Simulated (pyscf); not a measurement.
PySCF, gas phase, ωB97X-D3(BJ)/def2-SVP geometries.

Problem. For H₃C–CH₂–CdH + H₂C=CH₂ -> H₃C–CH₂–Cd–CH₂–CH₃, an addition across a multiple bond or ene-type step (singlet surface; Cd–H broken, C–Cd, C–H formed), PBE/def2-TZVP gives ΔE‡ = 26.1 kcal/mol and ΔE = -25.5 kcal/mol (zero: the separated reactants). In which direction and how far do r²SCAN/def2-TZVP, PBE0-D3(BJ)/def2-TZVP, ωB97M-D3(BJ)/def2-TZVP move these?

Solution. r²SCAN: ΔE‡ = 25.4 kcal/mol, ΔE = -26.3 kcal/mol; PBE0-D3(BJ): ΔE‡ = 25.4 kcal/mol, ΔE = -28.7 kcal/mol; ωB97M-D3(BJ): ΔE‡ = 30.7 kcal/mol, ΔE = -24.0 kcal/mol. PBE's barrier lies among them. Its reaction energy lies among theirs. On the reactant side the descent ends in a complex, 4.4 kcal/mol under the separated species and 32.5 kcal/mol under the saddle at ωB97X-D3(BJ)/def2-TZVP. On the product side the descent stops 2.8 kcal/mol over the lowest minimum found (probably with an eclipsed ethyl group, not in a second stable conformer) and 53.2 kcal/mol under the saddle at ωB97X-D3(BJ). At the saddle there is also a short C–Cd contact that neither side keeps. At ωB97X-D3(BJ) the barrier from the zero used here is 28.1 kcal/mol. This is the saddle that the search found; another between the same sides may lie lower. Elements past Kr carry the def2 core potentials, without spin-orbit coupling.
